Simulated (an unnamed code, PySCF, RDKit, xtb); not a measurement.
Noncovalent pair: H2O (SMILES O) (first 3 atoms) with CH4O (SMILES CO); geometry from B3LYP-D3(BJ)/def2-TZVP, rigid monomers moved along the line of their centres of mass till O1···H9 is 1.73 Å.
(charge 0, multiplicity 1):
```csv
atom,x (Å),y (Å),z (Å)
O,0.1449,-0.0084,-0.1527
H,-0.3232,-0.7063,-0.6240
H,-0.1457,0.8188,-0.5522
C,0.6518,-0.2414,3.2466
O,-0.5145,-0.0533,2.4683
H,1.1538,-1.1909,3.0225
H,0.3480,-0.2571,4.2937
H,1.3772,0.5707,3.1136
H,-0.2612,-0.0388,1.5328
```

Monomers are frozen at their geometry in the pair; levels with a basis set take the counterpoise correction. RDKit's UFF carries no charges.

Programs: unnamed code (Gaussian basis) for Hartree–Fock, density functionals and correlated methods; PySCF for the dispersion terms; RDKit for the force fields; xtb for the GFN methods. Values without a source in brackets are computed.

Q: What interaction energy does PBE-D4/def2-TZVPPD give?

A: -211 meV

Q: Estimate the interaction energy that GFN-FF returns for this input.

A: -171 meV

Q: What is the computed interaction energy (UFF)?

A: 3091 meV

The unnamed code is a first-principles code.
